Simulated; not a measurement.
Born–Oppenheimer molecular dynamics of C2H6O + CO (11 atoms, charge 0, multiplicity 1). It starts from a relaxed structure.

Method: UHF/STO-3G.

```yaml
ensemble: NVT, Langevin thermostat
time_step: 0.5 fs
steps_asked: 150
set_temperature: 300 K
friction: 0.02 /fs
seed: 401357
```

First frame:

```xyz
11
Properties=species:S:1:pos:R:3
C -0.268 0.192 -3.184
O -1.194 0.827 -3.411
C 0.080 -0.782 1.376
C 0.591 0.206 0.303
O -0.456 0.724 -0.530
H 0.916 -1.186 1.938
H -0.455 -1.604 0.910
H -0.591 -0.284 2.071
H 1.288 -0.309 -0.364
H 1.144 1.019 0.791
H -1.056 1.197 0.100
```

(1) What does the run give?

(2) What happens to the structure?

(3) How do temperature and energy run in time?

Answers

(1) The run went to its last step.

| Property | Result |
| --- | --- |
| steps done | 150 |
| time covered | 75 fs |
| mean temperature over the second half | 189 K |
| spread of the potential energy over the second half | 2.8 meV per atom |
| mean potential energy of the second half above the start | 14.8 meV per atom |

The mean temperature of the second half is 37 % below the set value. A run of 0.075 ps of so small a system gives no equilibrium averages. Limits of this set-up: minimal basis.

(2) The same pairs are bonded in the first frame and the last. Pairs count as bonded within 1.25 times the sum of covalent radii (0.12 Å more for H–H). This is one draw of velocities; another would differ in detail.

(3) 
| time (fs) | T (K) | potential energy less start (eV) |
| --- | --- | --- |
| 0.0 | 273 | 0.000 |
| 2.5 | 189 | 0.136 |
| 5.0 | 149 | 0.242 |
| 7.5 | 183 | 0.199 |
| 10.0 | 224 | 0.117 |
| 12.5 | 174 | 0.159 |
| 15.0 | 162 | 0.181 |
| 17.5 | 190 | 0.130 |
| 20.0 | 137 | 0.147 |
| 22.5 | 100 | 0.183 |
| 25.0 | 150 | 0.111 |
| 27.5 | 194 | 0.097 |
| 30.0 | 183 | 0.147 |
| 32.5 | 143 | 0.221 |
| 35.0 | 152 | 0.255 |
| 37.5 | 197 | 0.157 |
| 40.0 | 194 | 0.182 |
| 42.5 | 140 | 0.219 |
| 45.0 | 209 | 0.159 |
| 47.5 | 280 | 0.115 |
| 50.0 | 213 | 0.202 |
| 52.5 | 192 | 0.165 |
| 55.0 | 186 | 0.146 |
| 57.5 | 146 | 0.160 |
| 60.0 | 178 | 0.162 |
| 62.5 | 197 | 0.109 |
| 65.0 | 196 | 0.130 |
| 67.5 | 142 | 0.209 |
| 70.0 | 199 | 0.184 |
| 72.5 | 163 | 0.145 |
| 75.0 | 158 | 0.154 |

Run time: 5.1 min on 1 thread of AMD EPYC (Zen 3), with other jobs on the host, peak memory 0.092 GiB.
